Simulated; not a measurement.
Gas-phase electronic energies from the program, PBE0-D4/def2-TZVP geometries. CCSD(T)/CBS is the MP2 limit (def2-TZVPP, def2-QZVPP) plus CCSD(T) − MP2 in def2-TZVPP, frozen cores. This one scheme is used for every species. DFT in def2-TZVPP. B3LYP here is the variant with VWN-RPA as its local correlation; programs differ in this. One conformer a species, not always the lowest.

diethylamine + `C=CS` → `C=CSCC` + `CCN`  (substitution at a C–N bond)

| level | ΔE (kJ/mol) | difference from CCSD(T)/CBS |
| --- | --- | --- |
| PBE-D4 | -32.4 | -2.2 |
| r2SCAN-D4 | -31.4 | -1.2 |
| B3LYP-D4 | -28.9 | 1.3 |
| ωB97X-V | -26.2 | 4.0 |
| ωB97M-V | -28.0 | 2.2 |
| B2PLYP | -28.0 | 2.2 |
| PBE | -30.2 | 0.0 |
| r2SCAN | -31.0 | -0.8 |
| PBE0 | -28.4 | 1.8 |
| B3LYP | -25.0 | 5.2 |
| HF/def2-TZVPP | -17.4 | 12.8 |
| CCSD/def2-TZVPP | -24.1 | 6.1 |
| CCSD(T)/def2-TZVPP | -26.9 | 3.3 |
| SCS-MP2/def2-QZVPP | -30.4 | -0.2 |
| MP2/CBS(def2) | -36.3 | -6.1 |
| CCSD/CBS(def2) | -27.4 | 2.8 |
| CCSD(T)/CBS | -30.2 | 0 |

Largest T1 diagnostic among the species: 0.012.

The D4 term adds −3.9 kJ/mol with B3LYP and −2.0 kJ/mol with PBE0; it sums over pairs of atoms, weighted by their polarisabilities, and B3LYP, whose exchange is more repulsive, gets the larger term. In def2-TZVPP, CCSD(T) changes the Hartree–Fock value by −9.5 kJ/mol (the triples alone add −2.8 kJ/mol) and MP2 changes it by −15.6 kJ/mol.

CCSD(T)/CBS has its own doubt, a few kJ/mol and more with outer-core shells, so smaller differences from it don't rank the levels.

Wall times of runs on species here (7 to 16 atoms): PBE-D4/def2-TZVPP single point (4 runs), 0.7 to 12 s each on 2 to 4 threads, plus one NVIDIA H100 GPU for one of the runs; CCSD(T)/def2-QZVPP single point, 5.6 min on 4 threads. They ran on various AMD EPYC, Arm Neoverse and Intel Xeon processors (where recorded). Some hosts and some GPUs were shared, and the program was a development build.
